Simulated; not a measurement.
The input, for the program:

```yaml
crystal:
  periodic: [false, false, false]
  atoms:
    - {symbol: Ge, position_ang: [0.000000, 0.000000, 0.000000]}
    - {symbol: F, position_ang: [0.000000, 0.000000, 1.676300]}
basis:
  gaussian: {orbitals: cc-pVDZ}
total_charge: 1
correlation: {active_space: {window: {electrons: 2, orbitals: 2}, places: [1, 2]}}
```

```sh
$ dft run in.yaml --threads 1 --pin off --events-out ev --progress --plain --max-ram 2393MiB
```

One thing in this input was set wrong on purpose, beside settings that are merely unusual. What is the gravest fault, and what does the program do?

Two definitions of the active space. How the run ends: refused.
```
Error: invalid value for `correlation.active_space`: name one of window, places and ras
```

The run behind this (2 atoms in its input) lasted 0.03 s of wall time on one thread of Arm Neoverse V2. The host was shared, and the program was a development build.
